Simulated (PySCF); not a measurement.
Gas-phase reaction: (CH3)2SiH2 + vinylsilane + 4 CHF = 2 SiHF2 + 2 C4H8 (1-butene)

Method: PySCF energies plus ideal-gas RRHO corrections (1 bar). † marks an energy on the PBE0/def2-TZVP geometry and frequencies; other levels use their own. MP2 and CCSD(T) freeze the core. Open shells (unrestricted): SiHF2 (multiplicity 2); the rest are closed-shell singlets. CHF, SiHF2: computed as isolated molecules; such fragments, hydroxides, amides, oligomers or adducts are transient or little studied in the gas. MP2 isn't extrapolated to the basis-set limit. CCSD(T) isn't extrapolated to the basis-set limit.

HF/def2-TZVP† gives ΔH°(298 K) = -1676 kJ.

Q: What do PBE0/def2-TZVP, MP2/def2-SVP†, CCSD(T)/def2-SVP† give?

A: PBE0/def2-TZVP: -1802 kJ; MP2/def2-SVP†: -1805 kJ; CCSD(T)/def2-SVP†: -1669 kJ. For scale, ΔH°(298 K) is -1676 kJ at this level, -1709 kJ at ωB97M-V/def2-TZVP†, and runs from -1923 to -1652 kJ over the 19 levels computed.
